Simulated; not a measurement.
Born–Oppenheimer molecular dynamics of CH5AlCl (8 atoms, charge 0, multiplicity 2). It starts at the highest image of a converged band. Of that band: A vibrational analysis at the climbing image gives one clearly imaginary mode, 568i cm⁻¹, and a faint second one (24i cm⁻¹) that may be numerical noise or a soft torsion: probably a first-order saddle point.

Method: UKS PBE0-D4/6-31G*.

| Property | Result |
| --- | --- |
| ensemble | NVE (velocity Verlet) |
| time step | 0.5 fs |
| steps asked | 200 |
| starting velocities drawn for | 300 K |
| seed | 6362 |

Frames 0.5 fs apart, positions in Å.

Velocities at 45 fs (Å/ps):

```
Al 2.56 0.74 -0.81
H 9.15 -36.83 -9.57
C -0.82 -1.11 2.05
H 4.62 -2.19 10.66
H -10.97 -4.04 3.66
H -6.03 11.38 -8.10
Cl -1.64 0.28 -0.82
H 2.17 15.29 29.56
```

```xyz
8
Properties=species:S:1:pos:R:3 time_fs=45 energy_less_start_eV=0.047 T=240
Al 0.039 -0.093 -0.068
H -0.129 -0.331 1.506
C 1.813 0.079 -0.998
H 2.277 -0.866 -0.793
H 1.681 0.218 -2.094
H 2.394 0.872 -0.516
Cl -1.862 0.007 -1.046
H 0.006 0.589 3.811
8
Properties=species:S:1:pos:R:3 time_fs=45.5 energy_less_start_eV=0.041 T=248
Al 0.040 -0.092 -0.069
H -0.125 -0.349 1.501
C 1.813 0.079 -0.997
H 2.280 -0.868 -0.788
H 1.676 0.217 -2.091
H 2.391 0.878 -0.520
Cl -1.863 0.008 -1.047
H 0.007 0.597 3.826
8
Properties=species:S:1:pos:R:3 time_fs=46 energy_less_start_eV=0.032 T=259
Al 0.041 -0.092 -0.069
H -0.120 -0.368 1.496
C 1.812 0.078 -0.996
H 2.284 -0.871 -0.782
H 1.672 0.215 -2.087
H 2.389 0.883 -0.525
Cl -1.863 0.008 -1.047
H 0.008 0.605 3.841
8
Properties=species:S:1:pos:R:3 time_fs=46.5 energy_less_start_eV=0.024 T=269
Al 0.043 -0.091 -0.070
H -0.115 -0.386 1.490
C 1.811 0.078 -0.995
H 2.290 -0.875 -0.778
H 1.669 0.213 -2.082
H 2.386 0.889 -0.531
Cl -1.864 0.008 -1.048
H 0.009 0.612 3.856
8
Properties=species:S:1:pos:R:3 time_fs=47 energy_less_start_eV=0.018 T=277
Al 0.044 -0.091 -0.070
H -0.109 -0.404 1.484
C 1.809 0.077 -0.994
H 2.297 -0.880 -0.773
H 1.666 0.211 -2.075
H 2.383 0.894 -0.537
Cl -1.865 0.008 -1.048
H 0.010 0.620 3.870
8
Properties=species:S:1:pos:R:3 time_fs=47.5 energy_less_start_eV=0.015 T=281
Al 0.045 -0.091 -0.070
H -0.104 -0.422 1.478
C 1.807 0.077 -0.993
H 2.304 -0.884 -0.769
H 1.665 0.210 -2.068
H 2.381 0.899 -0.544
Cl -1.865 0.008 -1.048
H 0.011 0.628 3.885
8
Properties=species:S:1:pos:R:3 time_fs=48 energy_less_start_eV=0.015 T=282
Al 0.047 -0.090 -0.071
H -0.098 -0.441 1.472
C 1.805 0.077 -0.992
H 2.312 -0.888 -0.765
H 1.663 0.208 -2.062
H 2.379 0.904 -0.551
Cl -1.866 0.008 -1.049
H 0.012 0.635 3.901
8
Properties=species:S:1:pos:R:3 time_fs=48.5 energy_less_start_eV=0.016 T=279
Al 0.048 -0.090 -0.071
H -0.093 -0.459 1.466
C 1.803 0.076 -0.991
H 2.320 -0.891 -0.762
H 1.663 0.206 -2.055
H 2.377 0.908 -0.559
Cl -1.867 0.008 -1.049
H 0.013 0.643 3.916
8
Properties=species:S:1:pos:R:3 time_fs=49 energy_less_start_eV=0.019 T=276
Al 0.049 -0.089 -0.072
H -0.087 -0.477 1.459
C 1.801 0.075 -0.989
H 2.328 -0.891 -0.760
H 1.663 0.205 -2.050
H 2.375 0.912 -0.567
Cl -1.867 0.009 -1.049
H 0.014 0.651 3.931
8
Properties=species:S:1:pos:R:3 time_fs=49.5 energy_less_start_eV=0.020 T=275
Al 0.051 -0.089 -0.072
H -0.081 -0.494 1.453
C 1.798 0.075 -0.987
H 2.334 -0.890 -0.759
H 1.664 0.203 -2.046
H 2.373 0.916 -0.576
Cl -1.868 0.009 -1.050
H 0.015 0.659 3.946
8
Properties=species:S:1:pos:R:3 time_fs=50 energy_less_start_eV=0.019 T=276
Al 0.052 -0.089 -0.073
H -0.075 -0.512 1.447
C 1.796 0.074 -0.985
H 2.341 -0.887 -0.758
H 1.665 0.202 -2.044
H 2.371 0.919 -0.584
Cl -1.868 0.009 -1.050
H 0.017 0.667 3.961
8
Properties=species:S:1:pos:R:3 time_fs=50.5 energy_less_start_eV=0.015 T=281
Al 0.053 -0.088 -0.074
H -0.069 -0.529 1.442
C 1.793 0.073 -0.983
H 2.347 -0.881 -0.759
H 1.667 0.200 -2.043
H 2.369 0.922 -0.593
Cl -1.869 0.009 -1.050
H 0.018 0.674 3.976
```

Of the whole run (100 fs, mean temperature of the second half 242 K): The conserved energy stayed within 0.075 meV per atom of its start (net change 0.015 meV per atom), so the integration is sound. A run of 0.1 ps of so small a system gives no equilibrium averages.

Time of the run: 11 min on 1 thread of Arm Neoverse V2, on a shared host, peak memory 0.16 GiB.
